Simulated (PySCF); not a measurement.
How good is the calculation?

Cartesian coordinates in Å; atom numbers follow the order of the lines, from 1:
```xyz
13

C     1.9541   -0.5177   -0.9790
C     1.5072   -0.6709    0.2579
O     0.3059   -0.3305    0.7736
C    -0.6348    0.2761   -0.0921
C    -1.8947    0.5661    0.7075
H     2.9443   -0.8442   -1.2345
H     1.3749   -0.0748   -1.7687
H     2.1162   -1.1193    1.0321
H    -0.2170    1.2072   -0.5000
H    -0.8580   -0.3999   -0.9293
H    -2.6388    1.0344    0.0694
H    -1.6632    1.2318    1.5345
H    -2.3003   -0.3577    1.1109
```

The experiment to reproduce: δ 1H H9/H10 3.66; H11/H12/H13 1.21 ppm (measured; solution, not stated per compound (mostly CDCl3 or CCl4); Pretsch, Buehlmann, Badertscher, Structure Determination of Organic Compounds, 4th ed. (2009)).

Isolated molecule, relativity neglected, equivalent nuclei averaged, single conformer. GIAO PBE0/pcSseg-1 shieldings; geometry from GFN2-xTB; PySCF 2.14.0 with density-fitted response routines.

Question: What does the calculation give, and how does it compare?

Answer: 
Reference values: measured (solution, not stated per compound (mostly CDCl3 or CCl4); Pretsch, Buehlmann, Badertscher, Structure Determination of Organic Compounds, 4th ed. (2009)).
```json
{"atoms": "H9/H10", "quantity": "δ 1H", "reference": "3.66", "computed": "3.71", "computed, scaled": "3.60"}
{"atoms": "H11/H12/H13", "quantity": "δ 1H", "reference": "1.21", "computed": "1.40", "computed, scaled": "1.43"}
```

Computed shifts are σ(ref) − σ with the named reference compound (TMS for H and C) calculated as an isolated molecule at the same level. The measured values may be among those fitted. Expected solution values come from regression of measured δ (H and C: mostly CDCl3, vs TMS) on computed σ: 1H (scatter 0.16 ppm rms, 0.17 ppm with the 2 outliers that the fit left out). Occasional misses reach two or three times the rms, and more in compound classes unlike the fitted ones.

Question: How far are the unscaled 1H shifts from the references?

Answer: Mean signed difference +0.12 ppm, mean absolute 0.12 ppm over 2 comparisons; the largest is +0.19 ppm at H11/H12/H13 (hydrogen on a methyl carbon).

The PBE0/pcSseg-1 NMR shielding run behind this (13 atoms in its input) took 7.7 s (wall time) on one thread (processor not recorded).
